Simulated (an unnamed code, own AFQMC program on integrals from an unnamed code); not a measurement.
**Breaking Al2–S3 in CH4AlBrS, singlet**

```xyz
8

C    -0.0583    1.1642   -0.1824
Al   -0.3975   -0.7464   -0.1043
S     0.9844   -2.2318    0.7006
Br   -2.3441   -1.6038   -0.8699
H    -0.2015    1.5372   -1.2097
H    -0.7775    1.7029    0.4568
H     0.9574    1.4348    0.1443
H     1.9293   -1.3142    1.0089
```

Products: CH$_{3}$AlBr (doublet; CH3–Al–Br) and HS (doublet), each relaxed with PBE0/def2-SVP like the molecule; electronic energies without zero-point terms. Determinants: RHF, UHF and UHF in that order.

Basis def2-TZVP. Only valence electrons are correlated. AFQMC by an in-house program on the Cholesky factors that the unnamed code writes for its CCSD(T) run. The CISD trial takes its coefficients from CCSD amplitudes. Released means that phaseless walkers are propagated on without the constraint, phases kept. Error bars are statistical, one sigma. No spin–orbit coupling. The errors of all members are added in quadrature.

No full CI on the walks' own integrals is used here. The released AFQMC energy serves as the reference, which it does only where one determinant dominates, the energy is flat over the last release times and near the phaseless one (40 meV or 2 meV an electron, half that with transition metals). On small molecules, where full CI could be run and the noise was under 10 meV, such values lay within 10 meV of it in 19 cases of 20, a flattering rate, since the rule was set on those same cases; what remains of the bias isn't in the error bar. Each member takes its own surest rung, up to full CI.

Errors are counted within def2-TZVP, not against nature.

Cautions: inner d shell frozen; no relativity below Rb; no spin-orbit coupling; CH₄AlBrS (singlet): the released value is read at 0.90 1/Eh with a noise of 25 meV, more than in the cases checked (meV from the phaseless value at times in 1/Eh: 2 ± 13 at 0.21, -3 ± 13 at 0.42, -17 ± 15 at 0.63, -11 ± 25 at 0.90); CH₃AlBr (doublet): the released value is read at 1.50 1/Eh with a noise of 11 meV, more than in the cases checked (meV from the phaseless value at times in 1/Eh: -7 ± 8 at 0.24, -10 ± 8 at 0.51, -15 ± 8 at 0.99, -18 ± 11 at 1.50).

| level | bond energy (eV) |
| --- | --- |
| MP2 | 4.278 |
| CCSD | 4.028 |

Q: From these cheaper values, estimate the bond energy at the reference level in def2-TZVP.

A: 4.093 ± 0.027 eV (AFQMC with the constraint released in def2-TZVP).

```
        level  bond energy (eV)  error against released AFQMC (eV)
           HF             3.095                     -0.998 ± 0.027
      CCSD(T)             4.121                      0.028 ± 0.027
ph-AFQMC/CISD     4.108 ± 0.018                      0.015 ± 0.032
```

Correlation beyond CCSD(T) changes it by less than twice the noise. The perturbative (T) step is worth +0.093 eV.

Released energies are given only where the last usable release times agree within the noise; a slower fall can still hide under it.

Timing (inputs of 6 to 8 atoms), on AMD EPYC 7R13 (Zen 3): PBE/def2-TZVP in the unnamed code (2 runs), 3.2 to 6.5 s each on one thread; CCSD(T)/def2-TZVP in the unnamed code (2 runs), 2.9 to 8.5 s each on one NVIDIA H100 GPU, with one thread; PBE0/def2-TZVP in the unnamed code (2 runs), 4.8 to 11 s each on one thread. The times give a sense of scale, and aren't a controlled comparison. The hosts and some GPUs were shared with other jobs. The unnamed code was a development build.
